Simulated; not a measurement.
Results of LDA (plane waves, PAW) for black phosphorus.

Rigid layers of the crystal as relaxed at this level are moved apart, with the in-plane cell and the layers' shape held fixed:

| run | layer repeat (Å) | energy against free layers (meV/Å²) | gap on the mesh (eV) |
|---|---|---|---|
| 1 | 5.09 | -29.08 | 0.000 |
| 2 | 5.24 | -28.06 | 0.000 |
| 3 | 5.44 | -24.76 | 0.000 |
| 4 | 5.74 | -18.50 | 0.000 |
| 5 | 6.24 | -9.65 | 0.000 |
| 6 | 7.24 | -1.72 | 0.000 |
| 7 | 9.24 | 0.48 | 0.000 |

The lowest energy of these points lies at a layer repeat of 5.09 Å, the shortest one run; the stress across the layers is close to zero there. The small positive energy at 9.24 Å shouldn't be read as a repulsion between layers. The zero gaps at wide spacing belong to layers held at the crystal's in-plane cell: a relaxed single layer is a semiconductor.

Note: the cell comes from a level without a dispersion term, which matters for the spacing of layers, chains or molecules.
